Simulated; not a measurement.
**Molecular dynamics, step by step**

CHFOS (SMILES F.O=C=S), singlet, BLYP-D4/def2-SVP. Settings (timestep in fs, temperature in K, friction in 1/fs; T counts 15 degrees of freedom, while the starting velocities carry no drift of the centre of mass, so T starts below the set value):

```yaml
hamiltonian: {xc: {name: BLYP}, dispersion: d4}
md: {n_steps: 40, timestep: 1.0, temperature: 1500, ensemble: nvt_langevin, seed: 935, friction: 0.01, initial_velocities: maxwell_boltzmann}
```

Start (the SMILES describes the start alone):

F1  (-0.441, -0.721, -2.402)
H2  (-0.418, -0.655, -1.481)
O3  (-0.229, -0.314, 0.402)
C4  (0.235, 0.381, 1.202)
S5  (0.853, 1.308, 2.280)
(Å)

| step | time (fs) | potential energy less the start (meV) | kinetic energy (meV) | T (K) |
| --- | --- | --- | --- | --- |
| 0 | 0.00 | 0.0 | 775.6 | 1200 |
| 2 | 2.00 | 6.2 | 527.3 | 816 |
| 4 | 4.00 | 17.0 | 390.4 | 604 |
| 6 | 6.00 | 22.0 | 486.8 | 753 |
| 8 | 8.00 | 40.5 | 398.7 | 617 |
| 10 | 10.00 | 53.4 | 364.6 | 564 |
| 12 | 12.00 | 84.6 | 348.8 | 540 |
| 14 | 14.00 | 105.4 | 317.7 | 492 |
| 16 | 16.00 | 158.9 | 200.2 | 310 |
| 18 | 18.00 | 162.7 | 196.0 | 303 |
| 20 | 20.00 | 185.8 | 199.2 | 308 |
| 22 | 22.00 | 165.6 | 226.5 | 351 |
| 24 | 24.00 | 152.1 | 248.3 | 384 |
| 26 | 26.00 | 99.4 | 258.3 | 400 |
| 28 | 28.00 | 92.3 | 276.0 | 427 |
| 30 | 30.00 | 25.6 | 303.7 | 470 |
| 32 | 32.00 | 70.8 | 275.6 | 427 |
| 34 | 34.00 | -10.4 | 346.3 | 536 |
| 36 | 36.00 | -9.7 | 336.7 | 521 |
| 38 | 38.00 | -3.0 | 248.4 | 384 |
| 40 | 40.00 | 11.2 | 297.5 | 460 |

Step 2, positions (Å) and forces (eV/Å):

```tsv
atom	x	y	z	Fx	Fy	Fz
F1	-0.456	-0.731	-2.409	0.005	0.035	0.220
H2	-0.446	-0.635	-1.471	-0.006	-0.040	-0.195
O3	-0.246	-0.297	0.409	-1.003	-1.349	-1.790
C4	0.235	0.413	1.186	0.355	0.358	0.745
S5	0.870	1.294	2.286	0.649	0.996	1.021
```

Step 24, positions (Å) and forces (eV/Å):

```tsv
atom	x	y	z	Fx	Fy	Fz
F1	-0.546	-0.758	-2.428	0.081	-0.443	-1.438
H2	-0.597	-0.464	-1.566	-0.077	0.421	1.469
O3	-0.372	-0.198	0.370	1.493	1.947	1.479
C4	0.249	0.493	1.146	-0.348	-1.053	0.545
S5	1.043	1.228	2.373	-1.150	-0.872	-2.055
```

Step 26, positions (Å) and forces (eV/Å):

```
atom       x       y       z      Fx      Fy      Fz
  F1  -0.550  -0.754  -2.430  -0.057   0.224   0.669
  H2  -0.614  -0.494  -1.516   0.067  -0.238  -0.647
  O3  -0.374  -0.180   0.370   1.292   1.617   1.339
  C4   0.248   0.485   1.160  -0.161  -0.717   0.587
  S5   1.053   1.222   2.374  -1.140  -0.886  -1.949
```

Last step (40):

| atom | x (Å) | y (Å) | z (Å) |
| --- | --- | --- | --- |
| F1 | -0.5913 | -0.7317 | -2.4190 |
| H2 | -0.6184 | -0.7270 | -1.4916 |
| O3 | -0.3365 | -0.0546 | 0.4146 |
| C4 | 0.2361 | 0.4835 | 1.2912 |
| S5 | 1.1291 | 1.1551 | 2.3596 |

The run took about 20 s on 2 CPU threads of an Arm Neoverse V2 (shared host).
